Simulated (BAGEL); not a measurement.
# HF/6-31G(d) (density fitting with qzvpp-jkfit, spherical functions) run of CN− (cyanide)

What is the vertical ionisation energy of CN− (cyanide) at HF/6-31G* (density fitting with qzvpp-jkfit, spherical functions)? 

Program for the calculation: BAGEL 1.2.2.

### Step 1. The molecule

CN−: 2 atoms, total charge -1, spin state singlet. As SMILES, `[C-]#N`. The coordinates come from a PBE0-D4/def2-TZVPD relaxation.

Bond lengths: C1–N2 1.170 Å.

### Step 2. A single-point energy at HF/6-31G(d) (density fitting with qzvpp-jkfit, spherical functions)

The input, hf.json:

```json
{ "bagel": [

{
  "title": "molecule",
  "basis": "6-31gs.json",
  "df_basis": "qzvpp-jkfit",
  "angstrom": "true",
  "geometry": [
    { "atom": "C", "xyz": [    0.499700,   -0.161700,    0.257300 ] },
    { "atom": "N", "xyz": [   -0.499700,    0.161700,   -0.257300 ] }
  ]
},
{
  "title": "hf",
  "charge": -1
},
{
  "title": "print",
  "file": "orbitals.molden",
  "orbitals": "true"
}

]}
```

The basis set 6-31G* is read from a file made from the Basis Set Exchange's data (not shown).

The run is started by

```bash
$ BAGEL_NUM_THREADS=1 BAGEL hf.json > hf.out
```

Log:

```text
* using 1 threads per process

  ===============================================================
  ===============================================================

  *** Geometry ***

  { "atom" : "C", "xyz" : [      0.944296,     -0.305569,      0.486227 ] },
  { "atom" : "N", "xyz" : [     -0.944296,      0.305569,     -0.486227 ] },

  Number of auxiliary basis functions:      152

  Since a DF basis is specified, we compute 2- and 3-index integrals:
    o Being stored without compression. Storage requirement is 0.001 GB

  Number of basis functions:       28
  Number of electrons      :       13

    * METHOD: MOLECULE                             0.02

  *** RHF ***

  === Nuclear Repulsion ===
    19.0009562819

      * DIIS with orbital gradients will be used.

  === RHF iteration (6-31gs.json) ===
      0        -92.12438971          0.04731063           0.00
      1        -92.20985661          0.03790194           0.00
      2        -92.28357036          0.00380961           0.00
      3        -92.28451622          0.00097587           0.00
      4        -92.28460698          0.00010356           0.00
      5        -92.28460838          0.00002481           0.00
      6        -92.28460847          0.00000478           0.00
      7        -92.28460847          0.00000105           0.00
      8        -92.28460847          0.00000020           0.00
      9        -92.28460847          0.00000004           0.00
     10        -92.28460847          0.00000002           0.00
     11        -92.28460847          0.00000000           0.00
    * SCF iteration converged.

    * Permanent dipole moment:
           (    0.096309,    -0.031165,     0.049591) a.u.

    * METHOD: HF                                   0.04

    * METHOD: PRINT                                0.00

  ===============================================================
```

It took 0.22 s on 1 thread of Arm Neoverse V2, shared host.

### Step 3. Doublet neutral CN at the same level

The input, job.json:

```json
{ "bagel" : [

{
  "title" : "molecule",
  "basis" : "6-31gs.json",
  "df_basis" : "qzvpp-jkfit",
  "angstrom" : true,
  "geometry" : [
    { "atom" : "C", "xyz" : [    0.499700,   -0.161700,    0.257300 ] },
    { "atom" : "N", "xyz" : [   -0.499700,    0.161700,   -0.257300 ] }
  ]
},
{
  "title" : "uhf",
  "nopen" : 1
},
{
  "title" : "print",
  "file" : "orbitals.molden",
  "orbitals" : true
}

]}
```

The basis set 6-31G* is read from a file made from the Basis Set Exchange's data (not shown).

The run is started by

```bash
$ BAGEL_NUM_THREADS=1 BAGEL job.json > job.out
```

Log:

```text
* using 1 threads per process

  ===============================================================
  ===============================================================

  *** Geometry ***

  { "atom" : "C", "xyz" : [      0.944296,     -0.305569,      0.486227 ] },
  { "atom" : "N", "xyz" : [     -0.944296,      0.305569,     -0.486227 ] },

  Number of auxiliary basis functions:      152

  Since a DF basis is specified, we compute 2- and 3-index integrals:
    o Being stored without compression. Storage requirement is 0.001 GB

  Number of basis functions:       28
  Number of electrons      :       13

    * METHOD: MOLECULE                             0.02

  *** Open-shell HF ***

  === Nuclear Repulsion ===
    19.0009562819

      * DIIS with orbital gradients will be used.

  === UHF iteration (6-31gs.json) ===
      0        -92.06020945          0.08708313           0.00
      1        -92.04346648          0.10196019           0.00
      2        -92.02617088          0.11082230           0.00
      3        -92.18209705          0.00581807           0.00
      4        -92.18476904          0.00492728           0.00
      5        -92.18848007          0.00401851           0.00
      6        -92.19436942          0.00245779           0.00
      7        -92.19681986          0.00238938           0.00
      8        -92.19973976          0.00142823           0.00
      9        -92.20013196          0.00070513           0.00
     10        -92.20193143          0.00045596           0.00
     11        -92.20136380          0.00059317           0.00
     12        -92.20410338          0.00041684           0.00
     13        -92.20373381          0.00034173           0.00
     14        -92.20392931          0.00023983           0.00
     15        -92.20418594          0.00001833           0.00
     16        -92.20418609          0.00000500           0.00
     17        -92.20418621          0.00000190           0.00
     18        -92.20418621          0.00000067           0.00
     19        -92.20418621          0.00000032           0.00
     20        -92.20418621          0.00000008           0.00
     21        -92.20418621          0.00000003           0.00
     22        -92.20418621          0.00000001           0.00
    * SCF iteration converged.

    * S^2 (UHF) is 1.1575

    * Permanent dipole moment:
           (   -0.729146,     0.235947,    -0.375444) a.u.

    * METHOD: UHF                                  0.07

    * METHOD: PRINT                                0.00

  ===============================================================
```

It took 0.26 s on 1 thread of Arm Neoverse V2, shared host.

### Step 4. Outcome

Level: HF/6-31G* (density fitting with qzvpp-jkfit, spherical functions).

```
                                                          quantity         value
                                         singlet CN−: total energy  -92.28461 Eh
                                          singlet CN−: HOMO energy      -4.11 eV
                                          singlet CN−: LUMO energy      14.21 eV
singlet CN−: HOMO–LUMO gap (to an unbound level, set by the basis)      18.32 eV
                                  doublet neutral CN: total energy  -92.20419 Eh
                                 doublet neutral CN: dipole moment        2.17 D
                                          doublet neutral CN: ⟨S²⟩         1.157
               vertical detachment energy (to the doublet neutral)      2.188 eV
```

In words: The vertical ionisation energy comes to 2.19 eV (211 kJ/mol). −ε(HOMO) before ionisation, 4.11 eV, is 1.92 eV above this ionisation energy. ⟨S²⟩ (doublet neutral CN) is 1.16 where a pure doublet has 0.75: the reference is spin-contaminated.
